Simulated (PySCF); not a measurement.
Species: 1-chloro-2-methylpropene, C4H7Cl.
Z-matrix (Å and degrees, GFN2-xTB geometry), rows numbered from 1:
```
C 
C   1  1.4992
C   2  1.4957  1  115.62
C   2  1.3253  1  120.26  3   179.97
Cl  4  1.7274  2  124.09  1   179.94
H   1  1.0863  2  111.45  3  -179.95
H   1  1.0892  2  109.95  3    59.27
H   1  1.0892  2  109.93  3   -59.17
H   3  1.0858  2  111.28  1   179.93
H   3  1.0895  2  109.94  1    59.16
H   3  1.0895  2  109.99  1   -59.30
H   4  1.0784  2  123.22  1     0.03
```

The closed-shell ground state was solved at several levels (PySCF, density fitting, gas phase, non-relativistic).

| level | basis functions | HOMO (eV) | LUMO (eV) | gap (eV) | dipole (D) |
| --- | --- | --- | --- | --- | --- |
| PBE0/def2-SVPD | 163 | -6.94 | 0.22 | 7.16 | 2.06 |
| CAM-B3LYP/def2-SVPD | 163 | -8.24 | 1.26 | 9.50 | 2.07 |

(1) What might PBE0/pcSseg-1 (127 basis functions) give for the same quantities?

(2) Over all these levels, which gives the widest orbital gap and which the narrowest?

(3) How far do the dipole and the HOMO energy spread over the levels?

## Answers

(1) HOMO -6.92 eV, LUMO 0.30 eV, gap 7.22 eV, dipole 2.07 D.

(2) CAM-B3LYP/def2-SVPD (range-separated hybrid) has the widest, 9.50 eV, and PBE0/def2-SVPD (global hybrid, 25 % exact exchange) the narrowest, 7.16 eV. The two share the basis. From the narrowest to the widest the HOMO moves by -1.30 eV and the LUMO by +1.04 eV.

(3) The dipole runs from 2.06 to 2.07 D (mean 2.07 D) and the HOMO from -8.24 to -6.92 eV.

Wall times with 12 atoms in the input: TDDFT CAM-B3LYP/def2-SVPD, 14 s on one thread (processor not recorded); PBE0/pcSseg-1 NMR shielding, 15 s on one thread of Arm Neoverse N1; TDDFT PBE0/def2-SVPD, 23 s on one thread of Arm Neoverse N1. This isn't a like-for-like benchmark. Some hosts were shared, so the times are rough.
